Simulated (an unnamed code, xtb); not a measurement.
Group exchange: CH5N + SiH3(OH) → SiH3(CH3) + H3NO

Species: CH5N (methylamine) `CN`, singlet; SiH3(OH) (silanol), singlet; SiH3(CH3) (methylsilane), singlet; H3NO (hydroxylamine) `NO`, singlet. The partners trade NH2 for SiH3: C–NH2 and O–SiH3 bonds give way to C–SiH3 and O–NH2.

Shapes, held fixed at every level: PBE0-D4/def2-TZVP. Flexible molecules stand in one conformer, not always the lowest. Programs: unnamed code, xtb 6.7.1. The zero-point and thermal change to 298 K, harmonic and unscaled (PBE0-D4/def2-TZVP), is -2.4 kJ/mol.

Question: Estimate ΔH(298 K) of this reaction.

Answer: The highest level, CCSD(T)/CBS estimate, gives ΔH(298 K) = +235.3 kJ/mol; the levels span +209.5 to +357.8. GFN1-xTB strays far from the other rows. The column of differences is taken from that level and isn't an error. No measured value is set beside it here. The CBS estimate extrapolates MP2 from def2-TZVPP and def2-QZVPP and adds CCSD(T) − MP2 in the triple-zeta set, cores frozen. Core time is wall time times threads, on shared x86 and Arm servers, and rough.

| level | kind | ΔH(298 K) (kJ/mol) | less CCSD(T)/CBS estimate | core time (sum over the molecules) |
| --- | --- | --- | --- | --- |
| GFN1-xTB | semi-empirical | +357.8 | +122.5 | – |
| PBE-D4/def2-TZVPP | GGA | +209.5 | -25.8 | 8.3 s |
| r2SCAN-D4/def2-TZVPP | meta-GGA | +225.2 | -10.1 | 15 s |
| BHLYP-D4/def2-TZVPP | global hybrid | +239.1 | +3.8 | 8.1 s |
| PBE0-D4/def2-TZVPP | global hybrid | +220.1 | -15.2 | 7.8 s |
| wB97X-V/def2-TZVPP | range-separated hybrid | +223.8 | -11.5 | 22 s |
| MP2/def2-TZVPP | perturbation theory | +244.3 | +9.0 | – |
| CCSD/def2-TZVPP | coupled cluster or CI | +234.9 | -0.4 | – |
| CCSD(T)/CBS estimate | coupled cluster or CI | +235.3 | 0.0 | 94 s |

Run times: PBE0-D4/def2-TZVP vibrational analysis in the unnamed code (4 runs, 5 to 8 atoms), 9 to 25 s each on 2 to 4 threads. Each time covers all that its run computed. Some hosts were shared, so the times are rough. The unnamed code was a development build.
